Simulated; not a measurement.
Two isomers of C2H4F2N2: A = `FC1(F)NCN1`, B = `C=NC(N)(F)F`.

Computed with an electronic-structure code on PBE0-D4/def2-TZVP structures; ΔE is electronic, products minus reactants. CCSD(T)/CBS is the MP2 limit (def2-TZVPP, def2-QZVPP) plus CCSD(T) − MP2 in def2-TZVPP, frozen cores. Functionals use def2-TZVPP. B3LYP here is the variant with VWN-RPA as its local correlation; programs differ in this. Each species was taken in one conformer, which may not be the lowest.

A:

Z-matrix (Å, degrees):
```
C
F 1 1.354
N 1 1.424 2 114.8
N 1 1.424 2 114.9 3 -106.7
F 1 1.354 2 104.4 3 126.7
C 3 1.470 1 88.5 2 -119.5
H 3 1.010 1 115.4 2 120.3
H 4 1.011 1 115.3 2 -0.7
H 6 1.093 3 115.1 1 -115.3
H 6 1.093 3 113.0 1 117.3
```

B:

Z-matrix (Å, degrees):
```
C
N 1 1.427
F 1 1.363 2 114.9
N 1 1.396 2 109.5 3 -122.3
F 1 1.374 2 106.4 3 114.2
C 2 1.258 1 118.7 3 -2.0
H 4 1.011 1 111.7 2 -172.4
H 4 1.009 1 110.7 2 -47.5
H 6 1.088 2 118.2 1 -179.5
H 6 1.092 2 123.6 1 0.6
```

Task: Which is lower in electronic energy at CCSD(T)/CBS, and by how much? (Estimate.)

Result: the program gave: B, by 9.9 kcal/mol.

Task: Give E(B) − E(A) in kcal/mol with MP2/def2-TZVPP, PBE-D4, CCSD/def2-TZVPP, r2SCAN-D4, HF/def2-TZVPP, PBE0-D4, B3LYP-D4. (Estimate.)

Result: The calculation gave: MP2/def2-TZVPP -8.9, PBE-D4 -7.3, CCSD/def2-TZVPP -9.6, r2SCAN-D4 -9.2, HF/def2-TZVPP -11.5, PBE0-D4 -5.4, B3LYP-D4 -11.4. None reverses the order clearly.

Largest T1 diagnostic: 0.012.

From PBE to PBE0 (25 % exact exchange), in def2-TZVPP and without D4, E(B) − E(A) moves by +2.0 kcal/mol. In def2-TZVPP, CCSD(T) changes the Hartree–Fock value by +1.4 kcal/mol (the triples alone add −0.5 kcal/mol) and MP2 changes it by +2.6 kcal/mol.

Wall-clock times of runs on species here (10 atoms): PBE-D4/def2-TZVPP single point (2 runs), 2.1 to 2.3 s each; PBE0-D4/def2-TZVPP single point (2 runs), 2.4 to 2.6 s each; B3LYP-D4/def2-TZVPP single point (2 runs), 3.9 to 4 s each; MP2/def2-QZVPP single point (2 runs), 20 to 22 s each; PBE0-D4/def2-TZVP vibrational analysis, 78 s; CCSD(T)/def2-TZVPP single point (2 runs), 3.1 to 3.5 min each. They ran on 4 threads of Arm Neoverse V1 (where recorded). Some hosts were shared, so the times are rough. The program was a development build.
